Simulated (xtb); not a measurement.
# C3H3NO (propiolamide): GFN1-xTB

Aim: the vertical ionisation energy of C3H3NO (propiolamide) at GFN1-xTB, from 2 runs. 

The results are computed with xtb 6.7.1.

10 further runs of the same task are left out: 10 set aside as unsound or not needed.

## (1) The system as given

C3H3NO has 8 atoms, charge 0, and is taken as a singlet. As SMILES, `C#CC(N)=O`. The coordinates come from a GFN2-xTB relaxation. This is one conformer, not always the lowest.

Bond lengths: C1–C2 1.199 Å, C2–C3 1.450 Å, C3–N4 1.357 Å, C3–O5 1.209 Å, C1–H6 1.051 Å, N4–H7 1.007 Å, N4–H8 1.004 Å. Angles: C1–C2–C3 175.7°, C2–C3–N4 113.0°, C2–C3–O5 123.2°, N4–C3–O5 123.8°, C2–C1–H6 179.1°, C3–N4–H7 118.7°, C3–N4–H8 122.1°, H7–N4–H8 119.3°.

## (2) Energy and gradient at GFN1-xTB

input.xyz reads:

```xyz
8
propiolamide
C     -0.74683000     1.84220000     0.58651000
C     -0.13184000     0.88001000     0.21957000
C      0.69925000    -0.21924000    -0.23044000
N      0.02921000    -1.39671000    -0.30141000
O      1.86835000    -0.09300000    -0.51126000
H     -1.29971000     2.67521000     0.90981000
H      0.52572000    -2.21738000    -0.60684000
H     -0.94416000    -1.47108000    -0.06595000
```

Launch:

```sh
$ xtb --gfn 1 --grad -P 1 -- input.xyz > input.out 2> xtb.err
```

What it wrote (excerpt; [...] marks lines left out):

```text
* xtb version 6.7.1
[...]
          :  # basis functions                  26          :
[...]
          :  # electrons                        26          :
[...]
          :  Hamiltonian                  GFN1-xTB          :
[...]
          :  net charge                          0          :
          :  unpaired electrons                  0          :
[...]
   *** convergence criteria satisfied after 9 iterations ***
[...]
         ::                     SUMMARY                     ::
         :::::::::::::::::::::::::::::::::::::::::::::::::::::
         :: total energy             -15.793246031493 Eh    ::
         :: gradient norm              0.009467519740 Eh/a0 ::
         :: HOMO-LUMO gap              4.657389776299 eV    ::
         ::.................................................::
         :: SCC energy               -16.043274464361 Eh    ::
         :: -> electrostatic           0.070577457600 Eh    ::
         :: repulsion energy           0.252221912498 Eh    ::
         :: dispersion energy         -0.002193479630 Eh    ::
         :: halogen bond corr.         0.000000000000 Eh    ::
         :: add. restraining           0.000000000000 Eh    ::
         :: total charge              -0.000000000000 e     ::
         :::::::::::::::::::::::::::::::::::::::::::::::::::::
[...]
        13        2.0000           -0.4546998             -12.3730 (HOMO)
        14                         -0.2835438              -7.7156 (LUMO)
[...]
     #   Z sym  total        # sym  WBO       # sym  WBO       # sym  WBO
 ---------------------------------------------------------------------------
     1   6 C    3.984 --     2 C    2.890     6 H    0.979
     2   6 C    3.979 --     1 C    2.890     3 C    1.015
     3   6 C    3.905 --     5 O    1.647     4 N    1.207     2 C    1.015
     4   7 N    3.257 --     3 C    1.207     8 H    0.922     7 H    0.910
                             5 O    0.170
     5   8 O    1.945 --     3 C    1.647     4 N    0.170
     6   1 H    0.992 --     1 C    0.979
     7   1 H    0.945 --     4 N    0.910
     8   1 H    0.954 --     4 N    0.922
 ---------------------------------------------------------------------------
[...]
          | TOTAL ENERGY              -15.793246031493 Eh   |
          | GRADIENT NORM               0.009467519740 Eh/α |
          | HOMO-LUMO GAP               4.657389776299 eV   |
           -------------------------------------------------
[...]
```

Standard error:

```text
normal termination of xtb
```

It took 0.043 s on 1 thread of Intel Xeon Platinum 8259CL at 2.50GHz (Skylake/Cascade Lake), shared host.

## (3) The doublet cation at the same level

mol.xyz reads:

```xyz
8

C     -0.746830     1.842200     0.586510
C     -0.131840     0.880010     0.219570
C      0.699250    -0.219240    -0.230440
N      0.029210    -1.396710    -0.301410
O      1.868350    -0.093000    -0.511260
H     -1.299710     2.675210     0.909810
H      0.525720    -2.217380    -0.606840
H     -0.944160    -1.471080    -0.065950
```

Launch:

```sh
$ xtb mol.xyz --gfn 1 --json --chrg 1 -u 1 --grad > run.log
```

What it wrote (excerpt; [...] marks lines left out):

```text
* xtb version 6.7.1
[...]
          :  # basis functions                  26          :
[...]
          :  # electrons                        25          :
[...]
          :  Hamiltonian                  GFN1-xTB          :
[...]
          :  net charge                          1          :
          :  unpaired electrons                  1          :
[...]
   *** convergence criteria satisfied after 16 iterations ***
[...]
         ::                     SUMMARY                     ::
         :::::::::::::::::::::::::::::::::::::::::::::::::::::
         :: total energy             -15.200891552373 Eh    ::
         :: gradient norm              0.045327596319 Eh/a0 ::
         :: HOMO-LUMO gap              4.924670745345 eV    ::
         ::.................................................::
         :: SCC energy               -15.450919985241 Eh    ::
         :: -> electrostatic           0.170208781968 Eh    ::
         :: repulsion energy           0.252221912498 Eh    ::
         :: dispersion energy         -0.002193479630 Eh    ::
         :: halogen bond corr.         0.000000000000 Eh    ::
         :: add. restraining           0.000000000000 Eh    ::
         :: total charge               1.000000000000 e     ::
         :::::::::::::::::::::::::::::::::::::::::::::::::::::
[...]
        13        1.4752           -0.7257240             -19.7480 (HOMO)
        14                         -0.5447456             -14.8233 (LUMO)
[...]
     #   Z sym  total        # sym  WBO       # sym  WBO       # sym  WBO
 ---------------------------------------------------------------------------
     1   6 C    3.743 --     2 C    2.627     6 H    0.946
     2   6 C    3.752 --     1 C    2.627     3 C    0.981
     3   6 C    3.869 --     5 O    1.653     4 N    1.191     2 C    0.981
     4   7 N    3.128 --     3 C    1.191     8 H    0.884     7 H    0.866
     5   8 O    1.951 --     3 C    1.653
     6   1 H    0.959 --     1 C    0.946
     7   1 H    0.893 --     4 N    0.866
     8   1 H    0.913 --     4 N    0.884
 ---------------------------------------------------------------------------
[...]
          | TOTAL ENERGY              -15.200891552373 Eh   |
          | GRADIENT NORM               0.045327596319 Eh/α |
          | HOMO-LUMO GAP               4.924670745345 eV   |
           -------------------------------------------------
[...]
```

Standard error:

```text
normal termination of xtb
```

Run time: 0.042 s. Hardware: 1 thread of Intel Xeon Platinum 8259CL at 2.50GHz (Skylake/Cascade Lake), shared host.

## (4) What came out

At GFN1-xTB:

```
                                          quantity         value
                      singlet C3H3NO: total energy  -15.79325 Eh
                     singlet C3H3NO: dipole moment        5.15 D
                       singlet C3H3NO: HOMO energy     -12.37 eV
                       singlet C3H3NO: LUMO energy      -7.72 eV
                     singlet C3H3NO: HOMO–LUMO gap       4.66 eV
                 singlet C3H3NO: dispersion energy  -5.76 kJ/mol
          singlet C3H3NO: largest force on an atom    0.305 eV/Å
                      doublet cation: total energy  -15.20089 Eh
       doublet cation: HOMO energy (partly filled)     -19.75 eV
                       doublet cation: LUMO energy     -14.82 eV
                 doublet cation: dispersion energy  -5.76 kJ/mol
          doublet cation: largest force on an atom    1.617 eV/Å
vertical ionisation energy (to the doublet cation)     16.119 eV
```

Removing an electron at fixed nuclei costs 16.12 eV (1555 kJ/mol). The largest force (singlet C3H3NO) is 0.30 eV/Å: the shape isn't a stationary point for this species at this level. No empirical shift is applied, and without it xTB methods put this difference several eV too high.
